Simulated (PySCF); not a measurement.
Isomers of C5H7N, one conformer each. Computed with core-valence-separated Tamm–Dancoff BHandHLYP/aug-pcX-1 (pcseg-1 on H) in PySCF, non-relativistic, gas phase, PBE0-D3(BJ)/def2-SVP geometry. The energies are unshifted.

P. `[H]/N=C/[C@]12C[C@H]1C2`
Q. `Cn1cccc1`
R. `C=C(C)CC#N`

Main lines, eV (oscillator strength):
1. C K: 282.7 (0.057), 283.1 (0.065), 284.0 (0.063), 284.1 (0.065), 285.7 (0.007); N K: 397.3 (0.063), 397.4 (0.063)
2. C K: 283.2 (0.069), 284.9 (0.045), 285.2 (0.009), 285.6 (0.032), 285.7 (0.034); N K: 396.1 (0.056), 399.5 (0.017)
3. C K: 283.8 (0.113), 284.3 (0.121), 285.5 (0.028), 286.2 (0.036), 286.5 (0.012); N K: 400.0 (0.040), 402.6 (0.013)
Listed: the first five lines at most of each edge with a tenth or more of its strongest line's intensity; roots within 0.03 eV on the same or equivalent atoms are summed. Only the lowest roots were sought, and the top ones are left out.

**Question.** Which spectrum belongs to which isomer?

**Answer.** 1 = R, 2 = P, 3 = Q.
- P: first C line listed at 283.2 eV, hole on the imine carbon (1s→π*); first N line listed at 396.1 eV, hole on the imine nitrogen.
- Q: first C line listed at 283.8 eV, hole on the aromatic CH carbon; first N line listed at 400.0 eV, hole on the pyrrole-type nitrogen (1s→π*).
- R: first C line listed at 282.7 eV, hole on the terminal =CH2 carbon (1s→π*); first N line listed at 397.3 eV, hole on the nitrile nitrogen (1s→π*).

**Question.** What are the ground-state energies of the isomers at BHandHLYP/aug-pcX-1 (pcseg-1 on H), relative to the lowest?

**Answer.** P 210.9, Q 0.0, R 32.3 kJ/mol (electronic energies on these geometries, no dispersion or zero-point terms).

Run times: 3 timed runs behind this (inputs of 13 atoms) needed 16 to 23 s of wall time each, on one thread of Arm Neoverse V1 or Intel Xeon Platinum 8559C (where recorded). Some hosts were shared with other jobs.
